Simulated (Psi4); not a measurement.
# CN (SMILES [C]#N): U-wB97M-V/pcseg-1 (sweep point 6)

What is the vertical ionisation energy of CN at U-wB97M-V/pcseg-1 (sweep point 6)? 

The calculation is run with Psi4 1.11.

## 1. The molecule

CN has 2 atoms, charge 0, and is taken as a doublet. SMILES: `[C]#N`. The coordinates come from a PBE0-D4/def2-TZVP relaxation.

Bond lengths: C1–N2 1.160 Å.

## 2. A single-point energy at U-wB97M-V/pcseg-1 (sweep point 6)

The input, job.in:

```
memory 1600 mb

molecule molecule1 {
  0 2
  C      0.93654827    -0.30311207     0.48225811
  N     -0.93654827     0.30311207    -0.48225811
  units bohr
  symmetry c1
}

set {
  basis pcseg-1
  reference uks
  puream true
  scf_type pk
  dft_radial_points 99
  dft_spherical_points 590
  maxiter 150
}

e_tot, wfn = energy('wb97m-v', return_wfn=True)
```

The run is started by

```sh
$ psi4 job.in job.out -n 1
```

job.out:

```text
[...]
  Running in c1 symmetry.
[...]
  Nuclear repulsion =   19.157741520241903
[...]
  Multiplicity = 2
[...]
  Nalpha       = 7
  Nbeta        = 6
[...]
    Number of basis functions: 28
[...]
   @UKS iter   1:   -92.57079007128772   -6.93451e-01   1.64404e-02 ADIIS/DIIS
[...]
   @UKS iter  11:   -92.66546218477566   -7.20279e-09   1.60374e-07 DIIS
[...]
   @S^2 Observed:                7.592439617E-01
[...]
    Orbital Energies [Eh]
    ---------------------
    Alpha Occupied:
       1A    -14.569729     2A    -10.466749     3A     -1.089271
       4A     -0.606615     5A     -0.506633     6A     -0.496979
       7A     -0.496979
    Alpha Virtual:
       8A      0.085172     9A      0.085172    10A      0.292369
      11A      0.488486    12A      0.488486    13A      0.526276
      14A      0.667518    15A      0.810398    16A      0.810398
      17A      0.891256    18A      1.326319    19A      1.627873
      20A      1.627873    21A      1.642132    22A      1.642132
      23A      2.150498    24A      2.150499    25A      2.409584
[...]
  @UKS Final Energy:   -92.66546218477566
   => Energetics <=
    Nuclear Repulsion Energy =             19.1577415202419026
    One-Electron Energy =                -162.3567720049520631
    Two-Electron Energy =                  59.1824039230132541
    DFT Exchange-Correlation Energy =      -8.7034273218404206
    Empirical Dispersion Energy =           0.0000000000000000
    VV10 Nonlocal Energy =                  0.0545916987616622
    Total Energy =                        -92.6654621847756630
[...]
 Multipole Moments:
 ------------------------------------------------------------------------------------
     Multipole            Electronic (a.u.)      Nuclear  (a.u.)        Total (a.u.)
 ------------------------------------------------------------------------------------
 L = 1.  Multiply by 2.5417464519 to convert [e a0] to [Debye]
 Dipole X            :          0.0000000            0.0000000            0.0000000
 Dipole Y            :          0.0000000           -0.0000000            0.0000000
 Dipole Z            :          0.6136975            0.0015550            0.6152525
 Magnitude           :                                                    0.6152525
[...]
```

Wall time 22 s (1 thread of Intel Xeon Platinum 8259CL at 2.50GHz (Skylake/Cascade Lake), shared host); peak memory 0.43 GiB.

## 3. The singlet cation

The input, input.inp:

```
memory 1600 MB

molecule molecule1 {
  1 1
  C      0.93654827    -0.30311207     0.48225811
  N     -0.93654827     0.30311207    -0.48225811
  units bohr
  symmetry c1
}

set {
  basis pcseg-1
  puream true
  scf_type pk
  dft_radial_points 99
  dft_spherical_points 590
}

e = energy("wb97m-v")
print_variables()
```

The run is started by

```sh
$ psi4 -n 1 input.inp input.out
```

input.out:

```text
[...]
  Running in c1 symmetry.
[...]
  Nuclear repulsion =   19.157741520241903
[...]
  Multiplicity = 1
[...]
  Nalpha       = 6
  Nbeta        = 6
[...]
    Number of basis functions: 28
[...]
   @RKS iter   1:   -91.92797365751815   -5.06350e-02   2.05384e-02 DIIS/ADIIS
[...]
   @RKS iter   9:   -92.11057620964907   -5.03198e-08   3.99448e-07 DIIS
[...]
    Orbital Energies [Eh]
    ---------------------
    Doubly Occupied:
       1A    -15.019974     2A    -10.935776     3A     -1.486480
       4A     -0.949739     5A     -0.877942     6A     -0.877942
[...]
  @RKS Final Energy:   -92.11057620964907
   => Energetics <=
    Nuclear Repulsion Energy =             19.1577415202419026
    One-Electron Energy =                -156.8912580405850008
    Two-Electron Energy =                  54.0580938016616273
    DFT Exchange-Correlation Energy =      -8.4864435522380859
    Empirical Dispersion Energy =           0.0000000000000000
    VV10 Nonlocal Energy =                  0.0512900612704904
    Total Energy =                        -92.1105762096490679
[...]
 Multipole Moments:
 ------------------------------------------------------------------------------------
     Multipole            Electronic (a.u.)      Nuclear  (a.u.)        Total (a.u.)
 ------------------------------------------------------------------------------------
 L = 1.  Multiply by 2.5417464519 to convert [e a0] to [Debye]
 Dipole X            :          0.0000000            0.0000000            0.0000000
 Dipole Y            :          0.0000000           -0.0000000            0.0000000
 Dipole Z            :          0.8644305            0.0015550            0.8659855
 Magnitude           :                                                    0.8659855
[...]
```

Run time: 16 s. Hardware: 1 thread of Intel Xeon Platinum 8259CL at 2.50GHz (Skylake/Cascade Lake), shared host; peak memory 0.43 GiB.

## 4. What came out

Level: U-wB97M-V/pcseg-1 (sweep point 6).

| quantity | value |
| --- | --- |
| doublet CN: total energy | -92.66546 Eh |
| doublet CN: dipole moment | 1.56 D |
| doublet CN: HOMO energy (highest over α and β) | -13.15 eV |
| doublet CN: LUMO energy (lowest over α and β) | -4.31 eV |
| doublet CN: ⟨S²⟩ | 0.759 |
| singlet cation: total energy | -92.11058 Eh |
| singlet cation: HOMO energy | -23.89 eV |
| singlet cation: LUMO energy | -16.19 eV |
| singlet cation: HOMO–LUMO gap | 7.70 eV |
| vertical ionisation energy (to the singlet cation) | 15.099 eV |

In words: The vertical ionisation energy comes to 15.10 eV (1457 kJ/mol). Only the singlet of the ionised species was computed; a triplet could lie lower.
